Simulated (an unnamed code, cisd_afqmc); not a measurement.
Species: C₂H₄O, charge 0, singlet. C2H4O (acetaldehyde, SMILES C(C)=O).
B3LYP-D3(BJ)/def2-TZVP minimum from the unnamed code:
```
C
H 1 1.0882
H 1 1.0940 2 110.16
H 1 1.0940 2 110.16 3 -117.38
C 1 1.5004 2 110.92 4 -121.31
O 5 1.2031 1 124.76 2 0.00
H 5 1.1115 6 120.23 1 180.00
```

Atomisation energy term by term, kcal/mol (programs: unnamed code, cisd_afqmc). UHF or UKS for unpaired electrons; spin-orbit terms are left out. Cores are frozen in correlated methods. Rows without X2C or -DK are non-relativistic. The Monte Carlo rows (phaseless AFQMC, CISD trial, step 0.005/hartree) carry one-sigma bars that omit the constraint's bias. Outlying blocks are dropped, and bars are widened where a walk drifts. Over all cases where full CI ran beside it in this data, AFQMC minus full CI had a median of +0.1 mEh and passed +0.4 mEh in a tenth of the cases. CBS(X,Y): correlation extrapolated as X^-3, Hartree-Fock from the larger set (Q,5: extrapolated as (X+1)exp(-9√X)). A bracket is a step between two methods taken in the basis named. '+ core + X2C': CCSD(T) terms for core correlation (cc-pwCVTZ) and scalar relativity (cc-pVTZ-DK). For partners of very few electrons the exact lower level stands in for a higher one.

```
term                                                basis  kcal/mol
-----------------------  --------------------------------  --------
Hartree-Fock                         CBS(cc-pVQZ,cc-pV5Z)    491.35
CCSD correlation                     CBS(cc-pVQZ,cc-pV5Z)    172.14
(T)                                  CBS(cc-pVQZ,cc-pV5Z)     11.78
CCSDT(Q) - CCSD(T)                                cc-pVDZ      0.69
core correlation                                cc-pwCVTZ      2.53
scalar relativity                         X2C, cc-pVTZ-DK     -0.53
minus zero-point energy  B3LYP-D3(BJ)/def2-TZVP, harmonic    -34.68
sum: D0                                                       643.3
```

The step beyond CCSD(T) by other levels: AFQMC/CISD in cc-pVDZ 0.53 ± 0.29 kcal/mol.
